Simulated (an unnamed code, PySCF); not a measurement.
This unnamed-code input computes a PBE0/def2-TZVPD energy:

Unnamed-code input:
```yaml
crystal:
  periodic: [false, false, false]
  atoms:
    - {symbol: C, position_ang: [0.01044234, -0.73326621, 0.74046999]}
    - {symbol: C, position_ang: [-0.15364340, 0.65046493, 0.77255556]}
    - {symbol: C, position_ang: [0.15544107, -0.77669827, -0.64508207]}
    - {symbol: C, position_ang: [-0.01056125, 0.74161569, -0.74890149]}
    - {symbol: H, position_ang: [0.02128176, -1.49441527, 1.50909674]}
    - {symbol: H, position_ang: [-0.31709518, 1.38230009, 1.54857521]}
    - {symbol: H, position_ang: [0.31959054, -1.55752538, -1.37162848]}
    - {symbol: H, position_ang: [0.86224415, 1.29066649, -1.11134566]}
    - {symbol: H, position_ang: [-0.89609388, 1.08627730, -1.28894976]}
basis:
  gaussian:
    orbitals: def2-TZVPD
hamiltonian:
  xc: {name: PBE0}
magnetization: {spin_polarized: true, initial_magnetization: 1}
output: {forces: true}
```

Problem. Write an input for the same energy in PySCF and say what it gives.

Solution. 
```python
from pyscf import gto, scf, dft

mol = gto.M(
    atom='''
    C     0.01044234   -0.73326621    0.74046999
    C    -0.15364340    0.65046493    0.77255556
    C     0.15544107   -0.77669827   -0.64508207
    C    -0.01056125    0.74161569   -0.74890149
    H     0.02128176   -1.49441527    1.50909674
    H    -0.31709518    1.38230009    1.54857521
    H     0.31959054   -1.55752538   -1.37162848
    H     0.86224415    1.29066649   -1.11134566
    H    -0.89609388    1.08627730   -1.28894976
    ''',
    basis='def2-tzvpd',
    charge=0,
    spin=1,
    verbose=4,
)

mf = dft.UKS(mol, xc='pbe0').density_fit(auxbasis='def2-universal-jkfit')
mf.grids.level = 3
mf.conv_tol = 1e-9
mf.max_cycle = 100
mf.max_memory = 1500
mf.kernel()
if not mf.converged:
    mf = mf.newton()
    mf.kernel(mf.make_rdm1())
for _ in range(2):
    mo, _, stable, _ = mf.stability(return_status=True)
    if stable:
        break
    mf.kernel(mf.make_rdm1(mo, mf.mo_occ))
mf.analyze()
```
It gives -155.18599 Eh, and the unnamed code -155.18595 Eh, a difference of 0.04 mEh, from the treatment of integrals and grids.

It need not be the lowest isomer of its formula.
